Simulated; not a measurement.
in.yaml

```yaml
crystal:
  periodic: [false, false, false]
  atoms:
    - {symbol: Si, position_ang: [-0.021946, 0.021982, 0.021810]}
    - {symbol: H, position_ang: [0.833904, 0.880727, 0.878641]}
    - {symbol: H, position_ang: [-0.881497, -0.832441, 0.879256]}
    - {symbol: H, position_ang: [-0.876676, 0.877517, -0.839339]}
    - {symbol: H, position_ang: [1.535774, -1.538323, -1.526284]}
basis:
  gaussian: {orbitals: cc-pVTZ}
correlation: {active_space: {ras: {orbitals: [4, 0, 81], electrons: 8, max_holes: 2, max_particles: 2}, fixed_orbitals: true}}
output: {forces: true}
```

```sh
$ dft run in.yaml --threads 1 --pin off --events-out ev --progress --plain --max-ram 2393MiB
```

Log:

```
494 factors; integrals over basis functions are off by at most 1.4e-3 eV
mean field evaluation 1: about -7921.1091 eV, gradient 1.0e1 eV
mean field evaluation 2: about -7921.1082 eV, gradient 1.0e1 eV
mean field evaluation 4: about -7921.7749 eV, gradient 9.7e-1 eV
mean field evaluation 8: about -7921.7784 eV, gradient 6.3e-4 eV
mean field evaluation 16: about -7921.7784 eV, gradient 5.8e-2 eV
mean field -7921.77836927 eV, -291.1199854964 hartree, gradient 6.3e-6 eV, S^2 0.000000; 1 other end points of the search recorded, 0 dependent functions left out
reference -7921.77836927 eV, -291.1199854964 hartree; 9, 9 occupied and 81, 81 virtual orbitals, 494 factors
Error: with the densities for the forces the run needs 4.05 GiB of the host's memory, and 2.33 GiB are given
refused for memory
```

The run gave no result to rely on (out of memory).

Ran on 1 thread of Arm Neoverse V1, shared host: 0.52 s wall, 0.18 GiB peak host memory.
